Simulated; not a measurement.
Compare A (`CCNCO`) with its isomer B (`CNCOC`).

Calculated with an electronic-structure code (gas phase, PBE0-D4/def2-TZVP geometries, no zero-point term in ΔE). CCSD(T)/CBS adds triple-zeta CCSD(T) − MP2 to the extrapolated MP2 energy (def2 sets, frozen cores). DFT in def2-TZVPP. B3LYP here is the variant with VWN-RPA as its local correlation; programs differ in this. One conformer a species, not always the lowest.

Task: Which is lower in electronic energy at CCSD(T)/CBS, and by how much? (Estimate.)

Result: Computed: A, by 10.4 kcal/mol.

Task: Give E(B) − E(A) in kcal/mol with r2SCAN-D4, B3LYP-D4, BLYP-D4, HF/def2-TZVPP, CCSD/def2-TZVPP, MP2/def2-TZVPP, PBE-D4. (Best estimate.)

Result: The calculation gave: r2SCAN-D4 9.3, B3LYP-D4 8.5, BLYP-D4 7.8, HF/def2-TZVPP 8.7, CCSD/def2-TZVPP 9.9, MP2/def2-TZVPP 10.5, PBE-D4 9.3. None reverses the order clearly.

Task: Does the order hold for the free energy at 298.15 K (harmonic terms from PBE0-D4)? (Best estimate.)

Result: Computed: Yes: G(B) − G(A) = +10.1 kcal/mol, for one conformer each.

Largest T1 diagnostic: 0.010.

From BLYP to BHLYP (50 % exact exchange), in def2-TZVPP and without D4, E(B) − E(A) moves by +0.9 kcal/mol. Leaving LDA and LC-ωPBE aside and taking each functional with its dispersion term where it has one, the values, not all of them listed here, spread over 2.6 kcal/mol, from BLYP-D4 to PBE-QIDH.

Wall-clock times of runs on species here (14 atoms): BLYP-D4/def2-TZVPP single point (2 runs), 1.9 to 2.2 s each; PBE-D4/def2-TZVPP single point (2 runs), 2.7 to 3.4 s each; B3LYP-D4/def2-TZVPP single point (2 runs), 4.1 to 4.9 s each; CCSD(T)/def2-TZVPP single point (2 runs), 4 to 4.4 min each. They ran on 4 threads of Arm Neoverse V2. The hosts were shared with other jobs. The program was a development build.
